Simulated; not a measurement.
Geometry (Å), basis def2-QZVPP:
```xyz
7

C     -0.01424    -0.06952    -1.23420
Si     0.00834     0.17010     0.73187
H     -0.01728    -1.11287    -1.56859
H     -0.89893     0.41945    -1.65979
H      0.85959     0.42084    -1.68016
H     -1.11421    -0.84676     1.04684
H      1.13949    -0.84497     1.02074
```

Output of a run of the program:

```
Functional definition: PBE0
integrals: 0.15 GiB planned
870 factors; their error is unknown
mean field: 1.48 GiB planned
mean field evaluation 1: about -8990.2912 eV, gradient 2.6e1 eV
mean field evaluation 2: about -8989.7939 eV, gradient 2.9e1 eV
mean field evaluation 4: about -8991.9711 eV, gradient 6.9e-1 eV
mean field evaluation 8: about -8991.9761 eV, gradient 1.4e-1 eV
mean field evaluation 16: about -8991.9761 eV, gradient 3.3e-5 eV
mean field -8991.97609531 eV, -330.4490265223 hartree, gradient 3.3e-5 eV, S^2 0.000000; 0 other end points of the search recorded, 0 dependent functions left out
reference -8991.97612690 eV, -330.4490276832 hartree; 13, 13 occupied and 264, 264 virtual orbitals, 870 factors
Total energy: -8991.97612690 eV, -330.4490276832 hartree
```

Q: Write an input that produces this run.

A: Several could match; the one computed here: 
```yaml
crystal:
  periodic: [false, false, false]
  atoms:
    - {symbol: C, position_ang: [-0.01423719, -0.06952151, -1.23419539]}
    - {symbol: Si, position_ang: [0.00834037, 0.17010305, 0.73186645]}
    - {symbol: H, position_ang: [-0.01728263, -1.11287275, -1.56859470]}
    - {symbol: H, position_ang: [-0.89893486, 0.41944684, -1.65979309]}
    - {symbol: H, position_ang: [0.85959133, 0.42084071, -1.68015728]}
    - {symbol: H, position_ang: [-1.11421076, -0.84675739, 1.04684283]}
    - {symbol: H, position_ang: [1.13949487, -0.84497103, 1.02074434]}
basis:
  gaussian:
    orbitals: def2-QZVPP.json
hamiltonian:
  xc: {name: PBE0}
total_charge: -1
``` A basis named .json is the Basis Set Exchange file of that set.

Keys are those of the program.
